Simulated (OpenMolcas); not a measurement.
# BNH3Cl (SMILES NBCl): a chain of runs, part 2 of 2

OpenMolcas 26.06. Earlier steps stand in the parts before.

## (5) A geometry optimisation at CASSCF(4,4)/ANO-S-VDZP (RICD fitting) (run 16)

Contents of struct.xyz:

```xyz
6

N     -0.395600    -0.007800    -0.658000
B      0.369600    -0.158900     0.483700
Cl     0.529900     1.189300     1.616000
H     -0.511800    -0.749300    -1.326600
H     -0.878600     0.844500    -0.888200
H      0.928800    -1.181900     0.727100
```

Contents of step16.inp:

```
* BClH3N CASSCF
>>> EXPORT MOLCAS_PRINT=2
&gateway
coord=struct.xyz
basis=ANO-S-VDZP
group=NoSym
ricd
>>> COPY $CurrDir/step2.RasOrb $Project.RasOrb
>>> EXPORT MOLCAS_MAXITER=40
>>> Do While
&seward
&rasscf
fileorb=$Project.RasOrb
spin=1
nactel=4 0 0
inactive=14
ras2=4
orblisting=Nothing
&slapaf
>>> EndDo
```

Started as:

```bash
$ export MOLCAS_MEM=1860
$ pymolcas step16.inp > step16.log
```

The log of the run:

```text
--- Start Module: gateway ---

                                              &GATEWAY

                       available to each process: 1.9 GB of memory, 1 thread

++    Symmetry information:
      ---------------------

                    Character Table for C1

                             E
                    a        1  x, y, xy, Rz, z, xz, Ry, yz, Rx, I
--

++    Basis set information:
      ----------------------

      Basis set label: N.ANO-S...3S2P1D.

      Electronic valence basis set:
      ------------------
      Associated Effective Charge   7.000000 au
      Associated Actual Charge      7.000000 au
      Nuclear Model: Point charge

      Shell  nPrim  nBasis  Cartesian Spherical Contaminant
         s      10       3        X
         p       6       2        X
         d       3       1                 X

      Basis set label: B.ANO-S...3S2P1D.

      Electronic valence basis set:
      ------------------
      Associated Effective Charge   5.000000 au
      Associated Actual Charge      5.000000 au
      Nuclear Model: Point charge

      Shell  nPrim  nBasis  Cartesian Spherical Contaminant
         s      10       3        X
         p       6       2        X
         d       3       1                 X

      Basis set label: CL.ANO-S...4S3P1D.

      Electronic valence basis set:
      ------------------
      Associated Effective Charge  17.000000 au
      Associated Actual Charge     17.000000 au
      Nuclear Model: Point charge

      Shell  nPrim  nBasis  Cartesian Spherical Contaminant
         s      13       4        X
         p      10       3        X
         d       4       1                 X

      Basis set label: H.ANO-S...2S1P.

      Electronic valence basis set:
      ------------------
      Associated Effective Charge   1.000000 au
      Associated Actual Charge      1.000000 au
      Nuclear Model: Point charge

      Shell  nPrim  nBasis  Cartesian Spherical Contaminant
         s       7       2        X
         p       3       1        X
--

++    Molecular structure info:
      -------------------------

                    ************************************************
                    **** Cartesian Coordinates / bohr, angstrom ****
                    ************************************************

     Center  Label                x              y              z                     x              y              z
        1      N1              -0.747576      -0.014740      -1.243440             -0.395600      -0.007800      -0.658000
        2      B2               0.698443      -0.300277       0.914061              0.369600      -0.158900       0.483700
        3      CL3              1.001366       2.247451       3.053797              0.529900       1.189300       1.616000
        4      H4              -0.967162      -1.415972      -2.506911             -0.511800      -0.749300      -1.326600
        5      H5              -1.660313       1.595874      -1.678455             -0.878600       0.844500      -0.888200
        6      H6               1.755178      -2.233467       1.374020              0.928800      -1.181900       0.727100

                    ***************************************
                    *    InterNuclear Distances / bohr    *
                    ***************************************

               1 N1            2 B2            3 CL3           4 H4            5 H5            6 H6
    1 N1       0.000000
    2 B2       2.612912        0.000000
    3 CL3      5.161642        3.340832        0.000000
    4 H4       1.899481        3.965105        6.943864        0.000000
    5 H5       1.901685        3.985004        5.468391        3.199689        0.000000
    6 H6       4.247072        2.250661        4.844431        4.810515        5.970514        0.000000

                    *******************************************
                    *    InterNuclear Distances / angstrom    *
                    *******************************************

               1 N1            2 B2            3 CL3           4 H4            5 H5            6 H6
    1 N1       0.000000
    2 B2       1.382693        0.000000
    3 CL3      2.731424        1.767892        0.000000
    4 H4       1.005162        2.098243        3.674534        0.000000
    5 H5       1.006328        2.108773        2.893748        1.693203        0.000000
    6 H6       2.247454        1.190998        2.563563        2.545615        3.159460        0.000000

                    **************************************
                    *    Valence Bond Angles / degree    *
                    **************************************
                          Atom centers                 Phi
                      2 B2       1 N1       4 H4       122.18
                      2 B2       1 N1       5 H5       123.17
                      4 H4       1 N1       5 H5       114.65
                      1 N1       2 B2       6 H6       121.50

           ***************************************************************
           *              Valence Dihedral Angles / degree               *
           ***************************************************************
                    Atom centers                       Phi1     Phi2     Theta
           4 H4       1 N1       2 B2       6 H6        122.18   121.50    -0.01
           5 H5       1 N1       2 B2       6 H6        123.17   121.50   179.99
--

            Nuclear Potential Energy             85.39815352 au

--- Stop Module: gateway /rc=_RC_ALL_IS_WELL_ ---

>>> COPY step2.RasOrb step16.RasOrb

>>> EXPORT MOLCAS_MAXITER = 40

--- Start Module: seward ---

[... 50 lines left out ...]
      Nuclear repulsion energy =   85.39815352
[... 68 lines left out ...]
                                         RASSCF iterations: Energy and convergence statistics
[... 9 lines left out ...]
      Convergence after 31 iterations
[... 7 lines left out ...]
      Note: transformation to natural orbitals
[... 2 lines left out ...]
      printout of CI-coefficients larger than  0.05 for root  1
      energy=    -540.528624
      conf/sym  1111     Coeff  Weight
[... 5 lines left out ...]
      Natural orbitals and occupation numbers for root  1
[... 3 lines left out ...]
      *                                                    Final results                                                     *
[... 2 lines left out ...]
++    Final optimization conditions:
[... 3 lines left out ...]
      RASSCF energy for state  1                   -540.52862448
[... 9 lines left out ...]
      Final state energy(ies):
[... 2 lines left out ...]
::    RASSCF root number  1 Total energy:   -540.52862448
      Von Neumann Entropy (Root   1) =  0.16082
[... 28 lines left out ...]
      Dipole Moment (debye):
[... 53 lines left out ...]
      Natural orbitals for root   1 are written to the RASORB.1 file
      Spin density orbitals for root   1 are written to the SPDORB.1 file
[... 80 lines left out ...]
 Convergence test a la Schlegel.
 Convergence criterion on gradient/para.<=: 3.0E-04
 Convergence criterion on step/parameter<=: 3.0E-04
 Convergence criterion on energy change <=: 0.0E+00
[... 17 lines left out ...]
  force constant weighted redundant internal coordinates.
[... 16 lines left out ...]
Iter      Energy       Change     Norm      Max    Element    Max     Element     Final Energy Update Update   Index
[... 4 lines left out ...]
       +  Value      Threshold Converged? +  Value      Threshold Converged? +
[... 6 lines left out ...]
 Convergence not reached yet!
[... 102 lines left out ...]
Iter      Energy       Change     Norm      Max    Element    Max     Element     Final Energy Update Update   Index
[... 5 lines left out ...]
       +  Value      Threshold Converged? +  Value      Threshold Converged? +
[... 6 lines left out ...]
 Convergence not reached yet!
[... 57 lines left out ...]
Iter      Energy       Change     Norm      Max    Element    Max     Element     Final Energy Update Update   Index
[... 6 lines left out ...]
       +  Value      Threshold Converged? +  Value      Threshold Converged? +
[... 6 lines left out ...]
 Convergence not reached yet!
[... 57 lines left out ...]
Iter      Energy       Change     Norm      Max    Element    Max     Element     Final Energy Update Update   Index
[... 7 lines left out ...]
       +  Value      Threshold Converged? +  Value      Threshold Converged? +
[... 6 lines left out ...]
 Convergence not reached yet!
[... 57 lines left out ...]
Iter      Energy       Change     Norm      Max    Element    Max     Element     Final Energy Update Update   Index
[... 8 lines left out ...]
       +  Value      Threshold Converged? +  Value      Threshold Converged? +
[... 6 lines left out ...]
 Convergence not reached yet!
[... 57 lines left out ...]
Iter      Energy       Change     Norm      Max    Element    Max     Element     Final Energy Update Update   Index
[... 9 lines left out ...]
       +  Value      Threshold Converged? +  Value      Threshold Converged? +
[... 6 lines left out ...]
 Geometry is converged in   6 iterations to a Minimum Structure
[... 7 lines left out ...]
  Geometrical information of the final structure
[... 2 lines left out ...]
  NOTE: on convergence the final predicted structure will be printed here.
[... 3 lines left out ...]
 * Nuclear coordinates of the final structure / bohr     *
[... 10 lines left out ...]
 * Nuclear coordinates of the final structure / angstrom *
[... 102 lines left out ...]
      Nuclear repulsion energy =   84.65816485
[... 48 lines left out ...]
      RASSCF algorithm: LK RI/DF
      Maximum number of macro iterations       200
      Maximum number of SX iterations          100
      Threshold for RASSCF energy            1.000E-08
      Threshold for max MO rotation          1.000E-01
      Threshold for max BLB element          1.000E-04
      Level shift parameter                  5.000E-01
      Make Quasi-Newton update
--
      Starting CI array(s) will be read from file

      File JOBOLD not found -- use JOBIPH.
      The MO-coefficients are taken from the file:
      JOBIPH
      Title:(No title given)

      Total molecular charge    0.00

      ************************************************************************************************************************
      *                                            Wave function control section                                             *
      ************************************************************************************************************************

                                         RASSCF iterations: Energy and convergence statistics
                                         ----------------------------------------------------

          iter iter root      energy       change     param      element    value   shift minimum  type update hh:mm:ss
 Nr of preliminary CI iterations:   1
        1   1    6    1  -540.52911023    0.00E+00   6.49E-05   13  60 1 -1.53E-04*  0.00   0.00    SX    NO    0:00:00
        2   1    5    1  -540.52911041   -1.78E-07* -4.08E-05   10  28 1 -4.00E-05   0.00   0.00    SX    NO    0:00:00
        3   1    5    1  -540.52911042   -1.43E-08* -2.67E-05   12  25 1 -1.35E-05   0.00   0.00    SX    NO    0:00:00
        4   1    4    1  -540.52911043   -2.13E-09  -2.11E-05   12  25 1 -5.83E-06   0.00   0.00    SX    NO    0:00:00
      Convergence after  4 iterations
        5   1    4    1  -540.52911043   -4.58E-10  -2.11E-05   12  25 1 -2.64E-06   0.00   0.00    SX    NO    0:00:00

      ************************************************************************************************************************
                                                      Wave function printout:
                       occupation of active orbitals, and spin coupling of open shells (u,d: Spin up or down)
      ************************************************************************************************************************

      Note: transformation to natural orbitals
      has been made, which may change the order of the CSFs.

      printout of CI-coefficients larger than  0.05 for root  1
      energy=    -540.529110
      conf/sym  1111     Coeff  Weight
             1  2200  -0.99000 0.98009
             6  2020   0.05319 0.00283
            14  0202   0.06893 0.00475
            15  uudd  -0.08879 0.00788

      Natural orbitals and occupation numbers for root  1
      sym 1:   1.977722   1.982201   0.018433   0.021644

      ************************************************************************************************************************
      *                                                    Final results                                                     *
      ************************************************************************************************************************

++    Final optimization conditions:
      ------------------------------

      Average CI energy                            -540.52911043
      RASSCF energy for state  1                   -540.52911043
      Super-CI energy                                -0.00000000
      RASSCF energy change                           -0.00000000
      Max change in MO coefficients               2.092E-05
      Max non-diagonal density matrix element    -2.107E-05
      Maximum BLB matrix element                 -2.640E-06
      (orbital pair  12,  25 in symmetry   1)
      Norm of electronic gradient            1.099E-05
--

      Final state energy(ies):
      ------------------------

::    RASSCF root number  1 Total energy:   -540.52911043
      Von Neumann Entropy (Root   1) =  0.16175

      Mulliken population analysis for root number:  1
      -----------------------------------------------

++    Molecular charges:
      ------------------

      Mulliken charges per centre
      ---------------------------

                N1      B2      CL3     H4      H5      H6
      Total    6.9351  5.2799 17.1619  0.9259  0.8609  0.8363

      N-E      0.0649 -0.2799 -0.1619  0.0741  0.1391  0.1637

      Total electronic charge=   32.000000

      Total            charge=   -0.000000
--

      Expectation values of various properties for root number:  1
      -----------------------------------------------------------

++    Molecular properties:
      ---------------------

      Charge (e):
                      =   -0.0000
      Dipole Moment (debye):
      Origin of the operator (angstrom)=    0.2654    0.6179    0.8178
                   X= -1.0602E+00               Y= -9.0637E-01               Z= -2.3043E+00           Total=  2.6935E+00
      Quadrupole Moment (debye*angstrom):
      Origin of the operator (angstrom)=    0.2654    0.6179    0.8178
                  XX= -2.5819E+01              XY= -2.3818E-01              XZ=  2.2194E+00              YY= -2.4579E+01
                  YZ=  1.3653E+00              ZZ= -2.2805E+01
      In traceless form (debye*angstrom)
                  XX= -2.1268E+00              XY= -3.5728E-01              XZ=  3.3291E+00              YY= -2.6730E-01
                  YZ=  2.0479E+00              ZZ=  2.3941E+00
--

      LoProp population analysis for root number:  1
      -----------------------------------------------

++    LoProp analysis:
      ----------------

++    Static properties:
      ------------------

      LoProp Charges per center

                   N1       B2       CL3      H4       H5       H6
      Nuclear      7.0000   5.0000  17.0000   1.0000   1.0000   1.0000
      Electronic  -7.6006  -4.7226 -17.1715  -0.7344  -0.7402  -1.0308

      Total       -0.6006   0.2774  -0.1715   0.2656   0.2598  -0.0308
--

      Natural Bond Order analysis for root number:  1

++    Natural Bond Order analysis
      ---------------------------
      Based on LoProp computed density
      -------------------------------------------------------------------------------------
      Atom A       Atom B       Bond Order
        B2           H6             0.806
      -------------------------------------------------------------------------------------
      NBO located      1.612 electrons involved in    1 bonds.
      NBO located      0.994 non-bonded electrons on atom N1
      NBO located      0.992 non-bonded electrons on atom B2
      NBO located      0.971 non-bonded electrons on atom CL3
      NBO located      0.998 non-bonded electrons on atom CL3
      NBO located      1.000 non-bonded electrons on atom CL3
      NBO located      1.000 non-bonded electrons on atom CL3
      NBO located      1.000 non-bonded electrons on atom CL3
      NBO located      1.000 non-bonded electrons on atom CL3
      The remaining    8.434 electrons are to be considered as diffuse
--

--

      Average orbitals are written to the RASORB file
      Natural orbitals for root   1 are written to the RASORB.1 file
      Spin density orbitals for root   1 are written to the SPDORB.1 file

--- Stop Module: last_energy /rc=_RC_ALL_IS_WELL_ ---
--- Module last_energy spent 2 seconds ---

>>> END DO

.##################.
.# Happy landing! #.
.##################.

    Timing: Wall=32.94 User=29.60 System=2.60
```

Wall time 34 s (1 thread of Intel Xeon Platinum 8259CL at 2.50GHz (Skylake/Cascade Lake), shared host); peak memory 0.085 GiB.

Steps, from the record of the run:

| step | energy from the first frame kept (eV) | largest force (eV/Å) |
| --- | --- | --- |
| 0 | 0.0000 | 0.9572 |
| 1 | -0.0088 | 0.4269 |
| 2 | -0.0123 | 0.1821 |
| 3 | -0.0130 | 0.1188 |
| 4 | -0.0127 | 0.1041 |
| 5 | -0.0132 | 0.0123 |

After the run. Bond lengths: N1–B2 1.393 Å, B2–Cl3 1.794 Å, N1–H4 0.999 Å, N1–H5 0.999 Å, B2–H6 1.188 Å. Angles: N1–B2–Cl3 119.7°, N1–B2–H6 122.0°, Cl3–B2–H6 118.3°, B2–N1–H4 122.0°, B2–N1–H5 122.9°, H4–N1–H5 115.1°.

## (6) All runs side by side

| run | level | starting guess | imaginary shift | partner | energy (Eh) | dipole moment (D) of the reference | wall time |
| --- | --- | --- | --- | --- | --- | --- | --- |
| 1 | HF/ANO-S-VDZP (RICD fitting) | – | – | base | -540.496017 | 2.74 | 3.3 s |
| 2 | CASSCF(4,4)/ANO-S-VDZP (RICD fitting, 3 states averaged) | orbitals of step 1 | – | base | -540.490750 | 2.87 | 8.1 s |
| 3 | CASPT2[IPEA 0](4,4)/ANO-S-VDZP (RICD fitting, fock type G2, ipea shift 0 Eh, pt2 variant XMS, 3 states averaged) | orbitals of step 2 | – | base | -540.891060 | 2.87 | 6 s |
| 4 | CASPT2[IPEA 0](4,4)/ANO-S-VDZP (RICD fitting, ipea shift 0 Eh, pt2 variant XMS, real shift 0.3 Eh, 3 states averaged) | orbitals of step 2 | – | triplet | -540.624675 | 3.40 | 9.6 s |
| 5 | CASSCF(4,4)/ANO-S-VDZP (RICD fitting, 3 states averaged) | orbitals of step 2 | – | base | -540.490749 | 2.87 | 4.5 s |
| 6 | CASPT2(4,4)/ANO-S-VDZP (RICD fitting, ipea shift 0.25 Eh, pt2 variant RMS, 3 states averaged) | orbitals of step 2 | 0.3 | base | -540.883835 | 2.87 | 6.3 s |
| 7 | RASPT2(4,4)/ANO-S-VDZP (RICD fitting, ipea shift 0.25 Eh, pt2 variant SS, 3 states averaged) | orbitals of step 2 | – | base | -540.885554 | 2.87 | 6 s |
| 8 | MC-PDFT[ftPBE](4,4)/ANO-S-VDZP (RICD fitting, 3 states averaged) | orbitals of step 2 | – | base | -541.505640 | 2.87 | 12 s |
| 9 | SC-NEVPT2(4,4)/ANO-S-VDZP (RICD fitting, pt2 variant QD-SC-NEVPT2, 3 states averaged) | orbitals of step 2 | – | B2–Cl3 3.54 Å | -540.692787 | 2.26 | 11 s |
| 10 | CASSCF(4,4)/ANO-S-VDZP (RICD fitting, root 3, 3 states averaged) | orbitals of step 2 | – | base | -540.173801 | – | 7.5 s |
| 11 | CASPT2(4,4)/ANO-S-VDZP (RICD fitting, casscf solver Tight, ipea shift 0.25 Eh, pt2 variant MS, 3 states averaged) | orbitals of step 2 | 0.2 | base | -540.885502 | 2.87 | 6 s |
| 12 | CASSCF(4,4)/ANO-S-VDZP (RICD fitting, PCM acetone, 3 states averaged) | orbitals of step 2 | – | base | -540.502195 | 3.58 | 33 s |
| 13 | SC-NEVPT2(4,4)/ANO-S-VDZP (RICD fitting, pt2 variant QD-SC-NEVPT2, 3 states averaged) | orbitals of step 2 | – | base | -540.884404 | 2.87 | 5.4 s |
| 14 | CASPT2(4,4)/ANO-S-VDZP (RICD fitting, ipea shift 0.25 Eh, pt2 variant RMS, 3 states averaged) | orbitals of step 2 | – | base | -540.883776 | 2.87 | 6.3 s |
| 15 | MC-PDFT[tLSDA](4,4)/ANO-S-VDZP (RICD fitting, hybrid share 0.25, 3 states averaged) | orbitals of step 2 | – | base | -540.183737 | – | 5.7 s |
| 16 | CASSCF(4,4)/ANO-S-VDZP (RICD fitting) | orbitals of step 2 | – | base | -540.529110 | 2.69 | 34 s |

## (7) Summary of results

What follows sums up all 2 parts.

| quantity | value |
| --- | --- |
| run 16, CASSCF(4,4)/ANO-S-VDZP: total energy at the end | -540.52911 Eh |
| run 16, CASSCF(4,4)/ANO-S-VDZP: dipole moment (CASSCF density) | 2.69 D |
| energy change from gas to solvent at fixed shape | -0.311 eV |

**Reading.** The solvent model (PCM, acetone) lowers the energy by 0.31 eV (−30.0 kJ/mol) at the same shape. It holds the electrostatic part alone, without cavity or dispersion terms. All runs together took 2.7 min, the longest 34 s.
